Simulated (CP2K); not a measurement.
**Si2NH6 (SMILES N[SiH][SiH3]): GFN2-xTB**

What is the vertical ionisation energy of Si2NH6 at GFN2-xTB? 

The calculation is run with CP2K 2026.2.

2 further runs of the same task are left out: 2 set aside as unsound or not needed.

## 1. Starting point

Si2NH6: 9 atoms, total charge 0, spin state doublet. As SMILES, `N[SiH][SiH3]`. The coordinates come from a PBE0-D4/def2-TZVP relaxation. This is one conformer, not always the lowest.

Bond lengths: N1–Si2 1.725 Å, Si2–Si3 2.338 Å, N1–H4 1.007 Å, N1–H5 1.007 Å, Si2–H6 1.494 Å, Si3–H7 1.491 Å, Si3–H8 1.490 Å, Si3–H9 1.488 Å. Some angles: N1–Si2–Si3 110.8°, N1–Si2–H6 105.7°, Si3–Si2–H6 112.7°, Si2–N1–H4 121.0°, Si2–N1–H5 120.5°, Si2–Si3–H7 114.8°, Si2–Si3–H8 108.4°, Si2–Si3–H9 108.6°, H4–N1–H5 111.4°, H7–Si3–H8 107.8°.

## 2. The energy at GFN2-xTB

File mol.inp:

```
&GLOBAL
  PROJECT_NAME mol
  RUN_TYPE ENERGY
  PRINT_LEVEL MEDIUM
&END GLOBAL

&FORCE_EVAL
  METHOD Quickstep
  &DFT
    CHARGE 0
    MULTIPLICITY 2
    UKS T
    &QS
      METHOD XTB
      EPS_DEFAULT 1.0E-10
      &XTB
        GFN_TYPE TBLITE
        &TBLITE
          METHOD GFN2
        &END TBLITE
        CHECK_ATOMIC_CHARGES F
      &END XTB
    &END QS
    &POISSON
      PERIODIC NONE
      POISSON_SOLVER ANALYTIC
    &END POISSON
    &SCF
      SCF_GUESS ATOMIC
      EPS_SCF 1.0E-06
      MAX_SCF 150
      ADDED_MOS 4
      &DIAGONALIZATION
        ALGORITHM STANDARD
      &END DIAGONALIZATION
      &MIXING
        METHOD DIRECT_P_MIXING
        ALPHA 0.4
      &END MIXING
      &SMEAR ON
        METHOD FERMI_DIRAC
        ELECTRONIC_TEMPERATURE [K] 300
        FIXED_MAGNETIC_MOMENT 1.0
      &END SMEAR
    &END SCF
    &PRINT
      &MOMENTS
        PERIODIC F
        REFERENCE COM
        MAX_MOMENT 1
      &END MOMENTS
      &MO ON
        ENERGIES T
        OCCUPATION_NUMBERS T
        NDIGITS 6
        &EACH
          QS_SCF 0
        &END EACH
        ADD_LAST NUMERIC
      &END MO
      &HIRSHFELD OFF
      &END HIRSHFELD
    &END PRINT
  &END DFT
  &SUBSYS
    &CELL
      ABC [angstrom] 15.3 16.3 16.4
      PERIODIC NONE
    &END CELL
    &COORD
      N     -0.800100     0.840300    -1.401300
      Si    -0.412600     0.902100     0.278900
      Si     0.627800    -1.077000     0.962500
      H     -1.356700     0.089900    -1.777700
      H     -0.920900     1.689300    -1.930000
      H      0.461600     2.102100     0.448200
      H      1.938500    -1.353900     0.307200
      H     -0.282400    -2.217000     0.659800
      H      0.833300    -1.021900     2.435300
    &END COORD
    &TOPOLOGY
      &CENTER_COORDINATES
      &END CENTER_COORDINATES
    &END TOPOLOGY
  &END SUBSYS
&END FORCE_EVAL
```

Launch:

```console
$ OMP_NUM_THREADS=1 cp2k.psmp -i mol.inp > mol.out 2>&1
```

Log:

```text
CP2K| version string:                                       CP2K version 2026.2
[...]
 GLOBAL| Method name                                                        CP2K
[...]
 GLOBAL| Run type                                                         ENERGY
[...]
                             - Atoms:                                          9
[...]
                             - Spherical basis functions:                     28
[...]
 Number of electrons:                                                         10
[...]
  *** SCF run converged in    18 steps ***
[...]
  Fermi energy:                                                -0.25583030550674
[...]
 TB_DIPOLE| Moment [Debye]         -1.26166814       0.90469149      -0.31835057
 TB_DIPOLE| Derivative [a.u.]       0.00000000       0.00000000       0.00000000
[...]
 ENERGY| Total FORCE_EVAL ( QS ) energy [hartree]             -9.387819508081716
[...]
```

Wall time 0.24 s (1 thread of Arm Neoverse V2, shared host).

## 3. The singlet cation, same level

File calc.inp:

```
&GLOBAL
    PROJECT calc
    RUN_TYPE ENERGY
    PRINT_LEVEL MEDIUM
&END GLOBAL

&FORCE_EVAL
    METHOD QS
    &DFT
        CHARGE 1
        MULTIPLICITY 1
        &QS
            METHOD XTB
            EPS_DEFAULT 1.0E-10
            &XTB
                GFN_TYPE TBLITE
                &TBLITE
                    METHOD GFN2
                &END TBLITE
                CHECK_ATOMIC_CHARGES F
            &END XTB
        &END QS
        # cluster boundary conditions
        &POISSON
            PERIODIC NONE
            POISSON_SOLVER ANALYTIC
        &END POISSON
        &SCF
            SCF_GUESS ATOMIC
            EPS_SCF 1.0E-06
            MAX_SCF 150
            ADDED_MOS 4
            &DIAGONALIZATION
                ALGORITHM STANDARD
            &END DIAGONALIZATION
            &MIXING
                METHOD DIRECT_P_MIXING
                ALPHA 0.4
            &END MIXING
        &END SCF
        # extra output
        &PRINT
            &MOMENTS
                PERIODIC F
                REFERENCE COM
                MAX_MOMENT 1
            &END MOMENTS
            &MO ON
                ENERGIES T
                OCCUPATION_NUMBERS T
                NDIGITS 6
                &EACH
                    QS_SCF 0
                &END EACH
                ADD_LAST NUMERIC
            &END MO
            &HIRSHFELD OFF
            &END HIRSHFELD
        &END PRINT
    &END DFT
    &SUBSYS
        # box in angstrom
        &CELL
            ABC [angstrom] 15.3 16.3 16.4
            PERIODIC NONE
        &END CELL
        &COORD
            N     -0.800100     0.840300    -1.401300
            Si    -0.412600     0.902100     0.278900
            Si     0.627800    -1.077000     0.962500
            H     -1.356700     0.089900    -1.777700
            H     -0.920900     1.689300    -1.930000
            H      0.461600     2.102100     0.448200
            H      1.938500    -1.353900     0.307200
            H     -0.282400    -2.217000     0.659800
            H      0.833300    -1.021900     2.435300
        &END COORD
        &TOPOLOGY
            &CENTER_COORDINATES
            &END CENTER_COORDINATES
        &END TOPOLOGY
    &END SUBSYS
&END FORCE_EVAL
```

Launch:

```console
$ OMP_NUM_THREADS=1 cp2k.psmp calc.inp > calc.out
```

Log:

```text
CP2K| version string:                                       CP2K version 2026.2
[...]
 GLOBAL| Method name                                                        CP2K
[...]
 GLOBAL| Run type                                                         ENERGY
[...]
                             - Atoms:                                          9
[...]
                             - Spherical basis functions:                     28
[...]
 Number of electrons:                                                         18
[...]
  *** SCF run converged in    19 steps ***
[...]
  Fermi energy:                                                -0.51657345112712
[...]
 TB_DIPOLE| Moment [Debye]         -0.90615758       1.07564930      -0.64346278
 TB_DIPOLE| Derivative [a.u.]       0.00000000       0.00000000       0.00000000
[...]
 ENERGY| Total FORCE_EVAL ( QS ) energy [hartree]             -9.008955145132155
[...]
```

It took 0.22 s on 1 thread of Arm Neoverse V2, shared host.

## 4. What came out

At GFN2-xTB:

```
                                                 quantity          value
                             doublet Si2NH6: total energy    -9.38782 Eh
doublet Si2NH6: dipole moment (from atomic charges alone)         1.58 D
       doublet Si2NH6: HOMO energy (highest over α and β)       -7.49 eV
        doublet Si2NH6: LUMO energy (lowest over α and β)       -7.04 eV
                        doublet Si2NH6: dispersion energy  -14.42 kJ/mol
                             singlet cation: total energy    -9.00896 Eh
                              singlet cation: HOMO energy      -15.63 eV
                              singlet cation: LUMO energy      -13.16 eV
                            singlet cation: HOMO–LUMO gap        2.47 eV
                        singlet cation: dispersion energy  -10.90 kJ/mol
       vertical ionisation energy (to the singlet cation)      10.309 eV
```

What this shows: Removing an electron at fixed nuclei costs 10.31 eV (995 kJ/mol). Only the singlet of the ionised species was computed; a triplet could lie lower. xTB total energies overstate such differences by several eV unless an empirical shift is taken off; none is applied here. The dipole (doublet Si2NH6) comes from point charges on the atoms alone, without atomic dipoles, so it is partial.
